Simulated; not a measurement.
Input (B3LYP-D3(BJ)/def2-TZVP):

Input:
```yaml
crystal:
  periodic: [false, false, false]
  atoms:
    - {symbol: O, position_ang: [0.07271965, -1.10467749, -0.00597964]}
    - {symbol: C, position_ang: [0.04900628, 0.27186437, -0.00835441]}
    - {symbol: C, position_ang: [1.42444838, -1.69949652, -0.01585759]}
    - {symbol: C, position_ang: [-1.38929076, 0.80480746, -0.00782710]}
    - {symbol: H, position_ang: [0.58372454, 0.68420022, 0.88099235]}
    - {symbol: H, position_ang: [0.58181573, 0.68067354, -0.90023988]}
    - {symbol: H, position_ang: [1.95575087, -1.21764395, -0.91087494]}
    - {symbol: H, position_ang: [1.97095522, -1.21256001, 0.86694946]}
    - {symbol: H, position_ang: [-1.91346782, 0.44426637, -0.89081357]}
    - {symbol: H, position_ang: [-1.91375343, 0.44179066, 0.87392294]}
    - {symbol: H, position_ang: [-1.39755746, 1.89638293, -0.00626351]}
basis:
  gaussian:
    orbitals: def2-TZVP
hamiltonian:
  xc: b3lyp
  dispersion: d3bj
total_charge: -1
relax: {f_tol: 0.002, max_steps: 150}
```

Output:

```
Functional definition: B3LYP
integrals: 0.06 GiB planned
999 factors; their error is unknown
mean field: 0.68 GiB planned
mean field evaluation 1: about -5267.0156 eV, gradient 4.6e1 eV
mean field evaluation 2: about -5237.0313 eV, gradient 7.8e1 eV
mean field evaluation 4: about -5271.7153 eV, gradient 1.2e1 eV
mean field evaluation 8: about -5272.1957 eV, gradient 1.9e-1 eV
mean field evaluation 16: about -5272.1830 eV, gradient 6.5e-3 eV
mean field -5272.18296791 eV, -193.7491504566 hartree, gradient 1.4e-5 eV, S^2 0.000000; 0 other end points of the search recorded, 0 dependent functions left out
the calculation of the forces begins
reference -5272.18323002 eV, -193.7491600890 hartree; 17, 17 occupied and 149, 149 virtual orbitals, 999 factors
relax step   1: F+E_penalty+E_count = -5272.46134385 eV  Δ(F+E_penalty+E_count) = +0.000e0 eV  max|allowed force component| = 7.593e-1 eV/Å  Δτ_max = 0.0000 Å  (30 SCF iters, accepted)
these checks for a lower state are left out or cut short: starts, cluster_reference, orbital_swaps, neighbouring_geometries, increment
integrals: 0.06 GiB planned
999 factors; their error is unknown
mean field: 0.68 GiB planned
mean field -5272.20518620 eV, -193.7499669639 hartree, gradient 1.3e-5 eV, S^2 0.000000; 0 other end points of the search recorded, 0 dependent functions left out
the calculation of the forces begins
reference -5272.20544797 eV, -193.7499765837 hartree; 17, 17 occupied and 149, 149 virtual orbitals, 999 factors
relax step   2: F+E_penalty+E_count = -5272.48324230 eV  Δ(F+E_penalty+E_count) = -2.190e-2 eV  max|allowed force component| = 3.980e-1 eV/Å  Δτ_max = 0.0214 Å  (31 SCF iters, accepted)
these checks for a lower state are left out or cut short: starts, cluster_reference, orbital_swaps, neighbouring_geometries, increment
integrals: 0.06 GiB planned
999 factors; their error is unknown
mean field: 0.68 GiB planned
mean field evaluation 32: about -5272.2111 eV, gradient 6.2e-3 eV
mean field -5272.21107173 eV, -193.7501832531 hartree, gradient 2.5e-5 eV, S^2 0.000000; 0 other end points of the search recorded, 0 dependent functions left out
the calculation of the forces begins
reference -5272.21133371 eV, -193.7501928808 hartree; 17, 17 occupied and 149, 149 virtual orbitals, 999 factors
relax step   3: F+E_penalty+E_count = -5272.48867878 eV  Δ(F+E_penalty+E_count) = -5.436e-3 eV  max|allowed force component| = 5.487e-2 eV/Å  Δτ_max = 0.0182 Å  (32 SCF iters, accepted)
these checks for a lower state are left out or cut short: starts, cluster_reference, orbital_swaps, neighbouring_geometries, increment
integrals: 0.06 GiB planned
999 factors; their error is unknown
mean field: 0.68 GiB planned
mean field -5272.21121730 eV, -193.7501886027 hartree, gradient 2.3e-5 eV, S^2 0.000000; 0 other end points of the search recorded, 0 dependent functions left out
the calculation of the forces begins
reference -5272.21147906 eV, -193.7501982222 hartree; 17, 17 occupied and 149, 149 virtual orbitals, 999 factors
relax step   4: F+E_penalty+E_count = -5272.48893150 eV  Δ(F+E_penalty+E_count) = -2.527e-4 eV  max|allowed force component| = 1.597e-2 eV/Å  Δτ_max = 0.0045 Å  (32 SCF iters, accepted)
these checks for a lower state are left out or cut short: starts, cluster_reference, orbital_swaps, neighbouring_geometries, increment
integrals: 0.06 GiB planned
999 factors; their error is unknown
mean field: 0.68 GiB planned
mean field -5272.21121500 eV, -193.7501885181 hartree, gradient 2.3e-5 eV, S^2 0.000000; 0 other end points of the search recorded, 0 dependent functions left out
the calculation of the forces begins
reference -5272.21147673 eV, -193.7501981364 hartree; 17, 17 occupied and 149, 149 virtual orbitals, 999 factors
relax step   5: F+E_penalty+E_count = -5272.48894895 eV  Δ(F+E_penalty+E_count) = -1.745e-5 eV  max|allowed force component| = 3.429e-3 eV/Å  Δτ_max = 0.0015 Å  (33 SCF iters, accepted)
these checks for a lower state are left out or cut short: starts, cluster_reference, orbital_swaps, neighbouring_geometries, increment
integrals: 0.06 GiB planned
999 factors; their error is unknown
mean field: 0.68 GiB planned
mean field -5272.21122317 eV, -193.7501888183 hartree, gradient 2.3e-5 eV, S^2 0.000000; 0 other end points of the search recorded, 0 dependent functions left out
the calculation of the forces begins
reference -5272.21148488 eV, -193.7501984359 hartree; 17, 17 occupied and 149, 149 virtual orbitals, 999 factors
relax step   6: F+E_penalty+E_count = -5272.48894829 eV  Δ(F+E_penalty+E_count) = +6.592e-7 eV  max|allowed force component| = 6.732e-3 eV/Å  Δτ_max = 0.0013 Å  (33 SCF iters, rejected (line search))
these checks for a lower state are left out or cut short: starts, cluster_reference, orbital_swaps, neighbouring_geometries, increment
integrals: 0.06 GiB planned
999 factors; their error is unknown
mean field: 0.68 GiB planned
mean field -5272.21121196 eV, -193.7501884065 hartree, gradient 2.3e-5 eV, S^2 0.000000; 0 other end points of the search recorded, 0 dependent functions left out
the calculation of the forces begins
reference -5272.21147367 eV, -193.7501980242 hartree; 17, 17 occupied and 149, 149 virtual orbitals, 999 factors
relax step   7: F+E_penalty+E_count = -5272.48895063 eV  Δ(F+E_penalty+E_count) = -1.675e-6 eV  max|allowed force component| = 1.395e-3 eV/Å  Δτ_max = 0.0007 Å  (33 SCF iters, accepted)
integrals: 0.06 GiB planned
999 factors; their error is unknown
mean field: 0.68 GiB planned
mean field evaluation 64: about -5272.2234 eV, gradient 2.7e-4 eV
mean field -5272.21121196 eV, -193.7501884065 hartree, gradient 2.3e-5 eV, S^2 0.000000; 1 other end points of the search recorded, 0 dependent functions left out
the calculation of the forces begins
reference -5272.21147367 eV, -193.7501980242 hartree; 17, 17 occupied and 149, 149 virtual orbitals, 999 factors
Total energy: -5272.48921234 eV, -193.7604047319 hartree
Atom 0 at     0.078425    -1.085446    -0.011064 Å, force     0.001068    -0.000883    -0.000244 eV/Å
Atom 1 at     0.058902     0.301831    -0.010922 Å, force    -0.000307     0.001136    -0.000151 eV/Å
Atom 2 at     1.432175    -1.707320    -0.015979 Å, force    -0.000613    -0.001395     0.000149 eV/Å
Atom 3 at    -1.385558     0.800813    -0.007022 Å, force     0.000275     0.000034     0.000217 eV/Å
Atom 4 at     0.597321     0.706090     0.869965 Å, force    -0.000081    -0.000258    -0.000183 eV/Å
Atom 5 at     0.592559     0.706146    -0.894642 Å, force     0.000136    -0.000124    -0.000096 eV/Å
Atom 6 at     1.950110    -1.244590    -0.895077 Å, force    -0.000192     0.000894     0.000397 eV/Å
Atom 7 at     1.956966    -1.243522     0.858472 Å, force    -0.000091     0.000431    -0.000189 eV/Å
Atom 8 at    -1.914592     0.430607    -0.889126 Å, force    -0.000037    -0.000161     0.000058 eV/Å
Atom 9 at    -1.910178     0.429397     0.877205 Å, force    -0.000043    -0.000003     0.000117 eV/Å
Atom 10 at    -1.431779     1.895601    -0.006156 Å, force    -0.000114     0.000329    -0.000076 eV/Å
Dipole moment:    -0.882395     1.356323     0.002755 e Å
```

It need not be the lowest isomer of its formula. Whether it binds its extra electron was not tested at this geometry.
